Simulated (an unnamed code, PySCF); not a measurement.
Species: spiropentane, C₅H₈ (charge 0, singlet). SMILES: C1CC12CC2
Geometry: optimised at B3LYP-D3(BJ)/def2-TZVP (unnamed code).

Quantity: atomisation energy, in kcal/mol. Terms: LANL2DZ all-electron up to Ne; spin-orbit terms left out; dispersion terms only where a functional's name holds one; six Cartesian d functions in 6-31G* and its kin unless marked 5d; valence correlation only; atomisation electronic, to ground-state atoms; non-relativistic; UHF or UKS for open shells; 6-311+G** with 5d. Basis-set limits of correlation are two-point, X^-3; Hartree-Fock from the larger set. [CCSD(T)-MP2]/basis is that difference in the basis named. First-principles rows: single points at B3LYP-D3(BJ) geometries (unnamed code).

Coupled cluster (unnamed code) is a level with limits of its own, used here on species with T1 under 0.025 (0.045 for open shells) and stable references: RI-MP2/CBS(cc-pVTZ,cc-pVQZ)+[CCSD(T)-MP2]/cc-pVTZ.

Value to compare with, RI-MP2/CBS(cc-pVTZ,cc-pVQZ)+[CCSD(T)-MP2]/cc-pVTZ (unnamed code): 1282.3 kcal/mol.

| level | program | atomisation energy (kcal/mol) | difference |
|---|---|---|---|
| HF/STO-3G | unnamed code | 1179.5 | -102.8 |
| PBE/6-311+G** | unnamed code | 1309.0 | 26.7 |
| BP86/def2-SVP | PySCF | 1332.6 | 50.3 |
| BP86/6-31G* (5d) | PySCF | 1326.6 | 44.3 |
| B3LYP/6-31G* | unnamed code | 1278.6 | -3.7 |
| B3LYP/6-31G** | unnamed code | 1286.2 | 3.9 |
| MP2/LANL2DZ | unnamed code | 1093.6 | -188.7 |
| PBE0/def2-TZVPD | unnamed code | 1298.4 | 16.1 |
| wB97X-V/def2-TZVPD | unnamed code | 1288.6 | 6.3 |

Among the 7 habitual levels, MP2/LANL2DZ lies farthest from RI-MP2/CBS(cc-pVTZ,cc-pVQZ)+[CCSD(T)-MP2]/cc-pVTZ (unnamed code) (-188.7 kcal/mol); 4 of 7 lie above it, and their mean absolute difference is 60.1 kcal/mol, the median 44.3. One case shows no general order.

The levels are drawn from those run, B3LYP/6-31G* more often than the rest, none by its result; left out are runs that failed, that the program found above a lower state of the same kind, or whose <S^2> lies over 0.5 above the pure value.
